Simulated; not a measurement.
**One shape, several levels: singlet CF+**

Aim: a comparison of 6 runs (BHLYP/cc-pVTZ, HSE06/cc-pVTZ, r2SCAN/cc-pVTZ, wB97M-V/cc-pVTZ, RPA@PBE/cc-pVTZ, RPA@PBE0/cc-pVTZ) of singlet CF+. 

Program for the calculation: unnamed code.

36 further runs of the same task are left out: 36 set aside as unsound or not needed.

## (1) The molecule

CF+: 2 atoms, total charge +1, spin state singlet. As SMILES of the parent species, `[C]F`. The shape is that of a PBE0-D4/def2-TZVP optimisation. That shape belongs to the parent species and isn't relaxed for this state.

Bond lengths: C1–F2 1.268 Å.

## (2) The energy at BHLYP/cc-pVTZ (run 1)

The input, in.yaml:

```yaml
crystal:
  periodic: [false, false, false]
  atoms:
    - {symbol: C, position_ang: [-0.000000, 0.000000, 0.003080]}
    - {symbol: F, position_ang: [0.000000, -0.000000, 1.271320]}
basis:
  gaussian: {orbitals: cc-pVTZ}
total_charge: 1
hamiltonian: {xc: {name: BHLYP}}
accuracy: high
output: {orbitals: {seedname: orbitals}}
```

Launch:

```
dft run in.yaml --threads 1 --pin off --max-ram 3480MiB --events-out events.jsonl --progress --plain --runs-dir runs
```

What it wrote:

```text
Warning: RAYON_NUM_THREADS=1 ignored (pool sized by the plan → 1); use --threads N
Functional definition: BHLYP
  name "BHLYP"
  parameter a = 0.5
  exchange = (1 - a)*b88_x + a*exact_x
  correlation = lyp_c
854 factors; integrals over basis functions are off by at most 2.9e-9 eV
mean field evaluation 1: about -3730.4070 eV, gradient 8.0e1 eV
mean field evaluation 2: about -3689.5255 eV, gradient 1.8e2 eV
mean field evaluation 4: about -3739.2140 eV, gradient 1.8e0 eV
mean field evaluation 8: about -3739.2244 eV, gradient 1.2e-1 eV
mean field evaluation 16: about -3739.2245 eV, gradient 8.8e-8 eV
mean field -3739.22447573 eV, -137.4139649457 hartree, gradient 8.7e-8 eV, S^2 0.000000; 0 other end points of the search recorded, 0 dependent functions left out
reference -3739.22449024 eV, -137.4139654789 hartree; 7, 7 occupied and 53, 53 virtual orbitals, 854 factors
Total energy: -3739.22449024 eV, -137.4139654789 hartree
```

Run time: 1 s. Hardware: 1 thread of Arm Neoverse V1, shared host; peak memory 0.1 GiB.

## (3) The energy at HSE06/cc-pVTZ (run 2)

The input, job.yaml:

```yaml
crystal:
  periodic: [false, false, false]
  atoms:
    - {symbol: C, position_ang: [-0.000000, 0.000000, 0.003080]}
    - {symbol: F, position_ang: [0.000000, -0.000000, 1.271320]}
basis:
  gaussian:
    orbitals: cc-pVTZ
total_charge: 1
hamiltonian:
  xc: {name: HSE06}
accuracy: high
output:
  orbitals: {seedname: orbitals}
```

Launch:

```
dft run job.yaml --threads 1 --pin off --max-ram 3480MiB --events-out events.jsonl --progress --plain --runs-dir runs
```

What it wrote:

```text
Warning: RAYON_NUM_THREADS=1 ignored (pool sized by the plan → 1); use --threads N
Functional definition: HSE06
  name "HSE06"
  parameter a = 0.25
  parameter omega = 0.11/bohr
  exchange = pbe_x - a*pbe_x_sr(omega) + a*exact_x_sr(omega)
  correlation = pbe_c
854 factors; integrals over basis functions are off by at most 2.9e-9 eV
51 factors; integrals over basis functions are off by at most 1.4e-9 eV
mean field evaluation 1: about -3726.6661 eV, gradient 8.6e1 eV
mean field evaluation 2: about -3614.7482 eV, gradient 2.5e2 eV
mean field evaluation 4: about -3736.7371 eV, gradient 3.3e0 eV
mean field evaluation 8: about -3736.7600 eV, gradient 1.7e-1 eV
mean field evaluation 16: about -3736.7601 eV, gradient 2.9e-7 eV
mean field -3736.76007381 eV, -137.3233998457 hartree, gradient 1.1e-8 eV, S^2 0.000000; 0 other end points of the search recorded, 0 dependent functions left out
reference -3736.76007542 eV, -137.3233999049 hartree; 7, 7 occupied and 53, 53 virtual orbitals, 854 factors
Total energy: -3736.76007542 eV, -137.3233999049 hartree
```

It took 1.2 s on 1 thread of Arm Neoverse V1, shared host; peak memory 0.1 GiB.

Run 3 isn't shown in full; the table further down has it.

## (4) A single-point energy at wB97M-V/cc-pVTZ (run 4)

The input, run.yaml:

```yaml
crystal:
  periodic: [false, false, false]
  atoms:
    - {symbol: C, position_ang: [-0.000000, 0.000000, 0.003080]}
    - {symbol: F, position_ang: [0.000000, -0.000000, 1.271320]}
basis:
  gaussian: {orbitals: cc-pVTZ}
total_charge: 1
hamiltonian: {xc: {name: wB97M-V}}
accuracy: high
output: {orbitals: {seedname: orbitals}}
```

Launch:

```
dft run run.yaml --threads 1 --pin off --max-ram 3480MiB --events-out events.jsonl --progress --plain --runs-dir runs
```

What it wrote (excerpt; [...] marks lines left out):

```text
Warning: RAYON_NUM_THREADS=1 ignored (pool sized by the plan → 1); use --threads N
Functional definition: wB97M-V
  name "wB97M-V"
[...]
  gx(w, u) = 1 - cx + cx01*u + cx10*w
  gss(w, u) = css00 + css04*u^4 + css10*w + css20*w^2 + css43*w^4*u^3
  gos(w, u) = cos00 + cos10*w + (cos20 + cos21*u)*w^2 + (cos60 + cos61*u)*w^6
[...]
      + integral(e_c_pw_mod_opposite_spin*gos(b97_w_opposite, b97_u_opposite)) + vv10(b, c)
854 factors; integrals over basis functions are off by at most 2.9e-9 eV
153 factors; integrals over basis functions are off by at most 1.6e-9 eV
[...]
mean field -3740.25017476 eV, -137.4516586899 hartree, gradient 2.7e-8 eV, S^2 0.000000; 0 other end points of the search recorded, 0 dependent functions left out
reference -3740.25017683 eV, -137.4516587658 hartree; 7, 7 occupied and 53, 53 virtual orbitals, 854 factors
Total energy: -3740.25017683 eV, -137.4516587658 hartree
```

It took 6.9 s on 1 thread of Arm Neoverse V1, shared host; peak memory 0.17 GiB.

Run 5 isn't shown in full; the table further down has it.

## (5) A single-point energy at RPA@PBE0/cc-pVTZ (run 6)

The input, molecule.yaml:

```yaml
basis:
  gaussian:
    orbitals: cc-pVTZ
crystal:
  periodic: [false, false, false]
  atoms:
    - {symbol: C, position_ang: [-0.000000, 0.000000, 0.003080]}
    - {symbol: F, position_ang: [0.000000, -0.000000, 1.271320]}
total_charge: 1
hamiltonian:
  xc: pbe0
correlation:
  method: rpa
  frozen_orbitals: {C: 1, F: 1}
accuracy: high
```

Launch:

```
dft run molecule.yaml --threads 1 --pin off --max-ram 3480MiB --events-out events.jsonl --progress --plain --runs-dir runs
```

What it wrote (excerpt; [...] marks lines left out):

```text
Warning: RAYON_NUM_THREADS=1 ignored (pool sized by the plan → 1); use --threads N
Functional definition: PBE0
  name "PBE0"
[...]
854 factors; integrals over basis functions are off by at most 2.9e-9 eV
[...]
mean field -3736.91269321 eV, -137.3290085050 hartree, gradient 1.6e-8 eV, S^2 0.000000; 1 other end points of the search recorded, 0 dependent functions left out
2 core orbitals not correlated: weight in the atoms' cores, before any rotation towards them, 1.000 or more for the frozen orbitals, at most 0.000 for the correlated occupied ones
reference -3724.10756449 eV, -136.8584287042 hartree; 5, 5 occupied and 53, 53 virtual orbitals, 854 factors
Total energy: -3738.30752936 eV, -137.3802677882 hartree
```

It took 1.7 s on 1 thread of Arm Neoverse V1, shared host; peak memory 0.14 GiB.

## (6) Overview of the runs

| run | level | frozen core orbitals | energy (Eh) | HOMO energy (eV) | LUMO energy (eV) | HOMO–LUMO gap (eV) | wall time |
| --- | --- | --- | --- | --- | --- | --- | --- |
| 1 | BHLYP/cc-pVTZ | – | -137.413965 | -24.11 | -11.95 | 12.15 | 1 s |
| 2 | HSE06/cc-pVTZ | – | -137.323400 | -21.92 | -13.76 | 8.16 | 1.2 s |
| 3 | r2SCAN/cc-pVTZ | – | -137.408680 | -21.00 | -14.45 | 6.55 | 2 s |
| 4 | wB97M-V/cc-pVTZ | – | -137.451659 | -24.81 | -10.69 | 14.13 | 6.9 s |
| 5 | RPA@PBE/cc-pVTZ | 2 | -137.422153 | – | – | – | 1.7 s |
| 6 | RPA@PBE0/cc-pVTZ | 2 | -137.380268 | – | – | – | 1.7 s |

## (7) What came out

```
                               quantity          value
                    run 6: total energy  -137.38027 Eh
run 6: RPA correlation energy (valence)     -521.8 mEh
```

What this shows: Over runs 1, 2, 3, 4 the HOMO–LUMO gap runs from 6.55 eV (r2SCAN/cc-pVTZ) to 14.13 eV (wB97M-V/cc-pVTZ). Totals of different functionals can't be ranked against each other. All runs together took 15 s, the longest 6.9 s.
